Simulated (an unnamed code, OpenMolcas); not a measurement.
## C4H10S (1-butanethiol): the vertical ionisation energy from total energies

C4H10S: 15 atoms, total charge 0, spin state singlet. As SMILES, `CCCCS`. The coordinates come from a PBE0-D4/def2-TZVP relaxation. This is one conformer, not always the lowest.

Both states at this one shape; open shells run unrestricted unless said. 1 Eh = 27.2114 eV.

```
                              level     program  singlet C4H10S (Eh)  doublet C4H10S+ (Eh)  HOMO of the first (eV)
      RGE2/def2-TZVP (RICD fitting)  OpenMolcas          -555.232065           -554.910933                   -5.39
r2SCAN/6-31G* (spherical functions)     unnamed          -556.476911           -556.150708                   -5.62
  PBE0/6-31G* (spherical functions)     unnamed          -556.278310           -555.948168                   -6.61
 wB97X/6-31G* (spherical functions)     unnamed          -556.572638           -556.236548                   -9.05
```

Problem. Work out the vertical ionisation energy at each level.

Solution. 
1. RGE2/def2-TZVP (RICD fitting): -554.910933 − (-555.232065) = 0.321132 Eh = 8.74 eV; −ε(HOMO) = 5.39 eV.
2. r2SCAN/6-31G* (spherical functions): -556.150708 − (-556.476911) = 0.326203 Eh = 8.88 eV; −ε(HOMO) = 5.62 eV.
3. PBE0/6-31G* (spherical functions): -555.948168 − (-556.278310) = 0.330142 Eh = 8.98 eV; −ε(HOMO) = 6.61 eV.
4. wB97X/6-31G* (spherical functions): -556.236548 − (-556.572638) = 0.336090 Eh = 9.15 eV; −ε(HOMO) = 9.05 eV.

No measured value is set beside it here; the levels span 8.74 to 9.15 eV. In semi-local functionals −ε(HOMO) lies far under the ionisation energy, a result of self-interaction, while the difference of totals does much better.

Wall times with 15 atoms in the input: unnamed code (6 runs), 5.1 to 39 s each on one thread of AMD EPYC 9R45 (Zen 5). Each time covers all that its run computed. The hosts were shared, and the unnamed code was a development build.
